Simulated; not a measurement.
Calculated with an electronic-structure code (gas phase, PBE0-D4/def2-TZVP geometries, no zero-point term in ΔE). CCSD(T)/CBS is the MP2 limit (def2-TZVPP, def2-QZVPP) plus CCSD(T) − MP2 in def2-TZVPP, frozen cores. This one scheme is used for every species. DFT in def2-TZVPP. B3LYP here is the variant with VWN-RPA as its local correlation; programs differ in this. Triplets are unrestricted, without spin–orbit coupling. One conformer a species, not always the lowest.

`C/N=C(\C)S` → `[CH2]` (triplet) + `CC(=N)S`  (formal loss of a carbene)

`C/N=C(\C)S`:

```xyz
12

C     1.400    0.884   -0.162
N     0.707   -0.202   -0.815
C    -0.395   -0.585   -0.333
C    -1.086   -0.024    0.876
S    -1.281   -1.907   -1.093
H     2.337    1.076   -0.685
H     0.813    1.812   -0.172
H     1.637    0.657    0.885
H    -1.285    1.041    0.730
H    -2.029   -0.529    1.083
H    -0.440   -0.119    1.753
H    -0.377   -2.105   -2.066
```

`[CH2]` (triplet):

Z-matrix (Å, degrees):
```
C
H 1 1.079
H 1 1.079 2 134.9
```

`CC(=N)S`:

```xyz
9

C     0.862   -0.573    0.091
C    -0.519   -0.024   -0.062
N    -1.513   -0.789   -0.195
S    -0.681    1.749   -0.045
H     1.303   -0.250    1.037
H     1.509   -0.217   -0.716
H     0.815   -1.660    0.065
H    -2.393   -0.285   -0.289
H     0.618    2.048    0.113
```

```json
{"level": "PBE-D4", "ΔE (kcal/mol)": "99.0", "difference from CCSD(T)/CBS": "2.1"}
{"level": "r2SCAN-D4", "ΔE (kcal/mol)": "91.6", "difference from CCSD(T)/CBS": "-5.3"}
{"level": "PBE0-D4", "ΔE (kcal/mol)": "96.8", "difference from CCSD(T)/CBS": "-0.1"}
{"level": "B3LYP-D4", "ΔE (kcal/mol)": "95.9", "difference from CCSD(T)/CBS": "-1.0"}
{"level": "ωB97X-V", "ΔE (kcal/mol)": "100.2", "difference from CCSD(T)/CBS": "3.3"}
{"level": "ωB97M-V", "ΔE (kcal/mol)": "97.8", "difference from CCSD(T)/CBS": "0.9"}
{"level": "B2PLYP", "ΔE (kcal/mol)": "94.9", "difference from CCSD(T)/CBS": "-2.0"}
{"level": "PBE", "ΔE (kcal/mol)": "97.3", "difference from CCSD(T)/CBS": "0.4"}
{"level": "r2SCAN", "ΔE (kcal/mol)": "91.1", "difference from CCSD(T)/CBS": "-5.8"}
{"level": "PBE0", "ΔE (kcal/mol)": "95.4", "difference from CCSD(T)/CBS": "-1.5"}
{"level": "B3LYP", "ΔE (kcal/mol)": "93.2", "difference from CCSD(T)/CBS": "-3.7"}
{"level": "HF/def2-TZVPP", "ΔE (kcal/mol)": "61.3", "difference from CCSD(T)/CBS": "-35.6"}
{"level": "MP2/def2-TZVPP", "ΔE (kcal/mol)": "97.8", "difference from CCSD(T)/CBS": "0.9"}
{"level": "SCS-MP2/def2-TZVPP", "ΔE (kcal/mol)": "97.9", "difference from CCSD(T)/CBS": "1.0"}
{"level": "CCSD/def2-TZVPP", "ΔE (kcal/mol)": "91.6", "difference from CCSD(T)/CBS": "-5.3"}
{"level": "CCSD(T)/def2-TZVPP", "ΔE (kcal/mol)": "94.4", "difference from CCSD(T)/CBS": "-2.5"}
{"level": "HF/def2-QZVPP", "ΔE (kcal/mol)": "61.3", "difference from CCSD(T)/CBS": "-35.6"}
{"level": "MP2/def2-QZVPP", "ΔE (kcal/mol)": "99.2", "difference from CCSD(T)/CBS": "2.3"}
{"level": "SCS-MP2/def2-QZVPP", "ΔE (kcal/mol)": "99.6", "difference from CCSD(T)/CBS": "2.7"}
{"level": "HF/CBS(def2)", "ΔE (kcal/mol)": "61.3", "difference from CCSD(T)/CBS": "-35.6"}
{"level": "MP2/CBS(def2)", "ΔE (kcal/mol)": "100.3", "difference from CCSD(T)/CBS": "3.4"}
{"level": "CCSD/CBS(def2)", "ΔE (kcal/mol)": "94.0", "difference from CCSD(T)/CBS": "-2.9"}
{"level": "CCSD(T)/CBS", "ΔE (kcal/mol)": "96.9", "difference from CCSD(T)/CBS": "0"}
```

Largest T1 diagnostic among the species: 0.013.

The D4 term adds +2.6 kcal/mol with B3LYP and +1.5 kcal/mol with PBE0; it sums over pairs of atoms, weighted by their polarisabilities, and B3LYP, whose exchange is more repulsive, gets the larger term. From PBE to PBE0 (25 % exact exchange), in def2-TZVPP and without D4, ΔE moves by −2.0 kcal/mol. In def2-TZVPP, CCSD(T) changes the Hartree–Fock value by +33.1 kcal/mol (the triples alone add +2.9 kcal/mol) and MP2 changes it by +36.5 kcal/mol.

CCSD(T)/CBS has its own doubt, a few kJ/mol and more with outer-core shells, so smaller differences from it don't rank the levels.

Wall-clock times of runs on species here (3 to 12 atoms): PBE-D4/def2-TZVPP single point (3 runs), 0.5 to 2.5 s each on 2 to 4 threads; B3LYP-D4/def2-TZVPP single point (3 runs), 0.66 to 4.9 s each on 2 to 4 threads; B97M-V/def2-TZVPP single point (2 runs), 1.1 to 3.5 s each on 2 threads; CCSD(T)/def2-QZVPP single point, 5.5 s on 2 threads; MP2/def2-QZVPP single point (2 runs), 8 to 26 s each on 2 to 4 threads; PBE0-D4/def2-TZVP vibrational analysis (2 runs), 1.9 to 47 s each on 2 threads. They ran on various AMD EPYC and Arm Neoverse processors. The hosts were shared, and the program was a development build.
